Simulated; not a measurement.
Input:

Input:
```yaml
crystal:
  periodic: [false, false, false]
  atoms:
    - {symbol: C, position_ang: [-0.00304735, 0.42791482, -0.00613070]}
    - {symbol: C, position_ang: [1.20001360, -0.09023937, 0.00044276]}
    - {symbol: F, position_ang: [-1.17652991, -0.15679382, 0.00308106]}
    - {symbol: H, position_ang: [1.34031919, -1.16762619, 0.01578439]}
    - {symbol: H, position_ang: [2.06665249, 0.55271791, -0.00938634]}
basis:
  gaussian:
    orbitals: STO-3G
magnetization: {spin_polarized: true, initial_magnetization: 1}
correlation: {method: fci, electrons: outside_noble_gas}
```

Predict the final energy.

-174.05014 Eh (FCI/STO-3G). The basis has 17 functions.

It need not be the lowest isomer of its formula.

The unrestricted Hartree-Fock determinant is spin-contaminated (<S^2> is 1.06), but the FCI state is a pure doublet with <S^2> of 0.75.
